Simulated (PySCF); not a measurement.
C5H7N.
InChI=1S/C5H7N/c6-3-5-1-4(5)2-5/h3-4,6H,1-2H2/b6-3+/t4-,5+

Torsions of this conformer, `[H]/[N:2]=[CH:3]/[C@:4]12[CH2:5][C@H:6]1[CH2:7]2`: N2–C3–C4–C5 176°.

The closed-shell ground state was solved at several levels (PySCF, density fitting, gas phase, non-relativistic). One conformer (not necessarily the lowest) at the GFN2-xTB geometry, without solvent, vibrations or thermal averaging.

| level | basis functions | total energy (Eh) | HOMO (eV) | LUMO (eV) | gap (eV) | dipole (D) |
| --- | --- | --- | --- | --- | --- | --- |
| PBE0/pcSseg-1 | 137 | -249.0710 | -6.91 | -0.26 | 6.65 | 1.98 |
| B3LYP/def2-SVPD | 176 | -249.2321 | -6.77 | -0.67 | 6.10 | 1.99 |
| PBE0/def2-SVPD | 176 | -248.9392 | -6.97 | -0.42 | 6.55 | 1.98 |

**Question.** What might B3LYP/pcJ-1 (232 basis functions) give for the same quantities?

**Answer.** Total energy -249.4090 Eh, HOMO -6.68 eV, LUMO -0.47 eV, gap 6.21 eV, dipole 1.96 D.

**Question.** Over all these levels, which gives the widest orbital gap and which the narrowest?

**Answer.** PBE0/pcSseg-1 (global hybrid, 25 % exact exchange) has the widest, 6.65 eV, and B3LYP/def2-SVPD (global hybrid, 20 % exact exchange) the narrowest, 6.10 eV. Functional and basis both differ between the two, so the spread mixes both effects.

**Question.** How far do the dipole and the HOMO energy spread over the levels?

**Answer.** The dipole runs from 1.96 to 1.99 D (mean 1.98 D) and the HOMO from -6.97 to -6.68 eV.

Wall-clock times with 13 atoms in the input: TDDFT B3LYP/def2-SVPD, 18 s; PBE0/pcSseg-1 NMR shielding, 31 s; B3LYP/pcJ-1 indirect spin-spin coupling, 35 s; TDDFT PBE0/def2-SVPD, 44 s. They ran on one thread of Intel Xeon at 2.5 GHz (where recorded). The times give a sense of scale, and aren't a controlled comparison. Some hosts were shared with other jobs.
